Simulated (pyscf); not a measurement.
H₂N–SiH₃ + NH₂• → H₂N–NH₂ + SiH₃• (substitution at N; doublet surface; N–Si broken, N–N formed). Single points on ωB97X-D3(BJ)/def2-SVP structures (PySCF, gas phase). Correlated levels are frozen-core, on RHF or UHF. ΔMP2 is the change of the MP2 total energy from the triple- to the quadruple-zeta basis. Energies in kcal/mol from the separated reactants.

```json
[
 {"level": "ωB97X-D3(BJ)/def2-TZVP", "barrier": "41.4", "reaction energy": "+34.4"},
 {"level": "M06-2X/def2-TZVP", "barrier": "39.5", "reaction energy": "+31.4"},
 {"level": "HF/def2-TZVP", "barrier": "70.3", "reaction energy": "+44.7"},
 {"level": "MP2/def2-QZVPP", "barrier": "44.2", "reaction energy": "+33.2"},
 {"level": "CCSD/def2-TZVPP", "barrier": "?", "reaction energy": "+35.7"},
 {"level": "CCSD(T)/def2-TZVPP", "barrier": "40.0", "reaction energy": "+34.6"},
 {"level": "CCSD(T)/def2-TZVPP + ΔMP2(QZVPP)", "barrier": "?", "reaction energy": "?"}
]
```

Q: What belongs in the gaps?

A: 
- CCSD/def2-TZVPP, barrier: 44.9
- CCSD(T)/def2-TZVPP + ΔMP2(QZVPP), barrier: 40.1
- CCSD(T)/def2-TZVPP + ΔMP2(QZVPP), reaction energy: +34.7

On the product side the descent ends in a complex, 4.7 kcal/mol under the separated species and 11.6 kcal/mol under the saddle at ωB97X-D3(BJ)/def2-TZVP. One saddle was located; it need not be the lowest between these sides. The angle at the attacked N is 133°. The CCSD(T) − MP2 part came from the unnamed code, without density fitting, on the same reference. A UHF reference is spin-contaminated (<S²> up to 0.88).
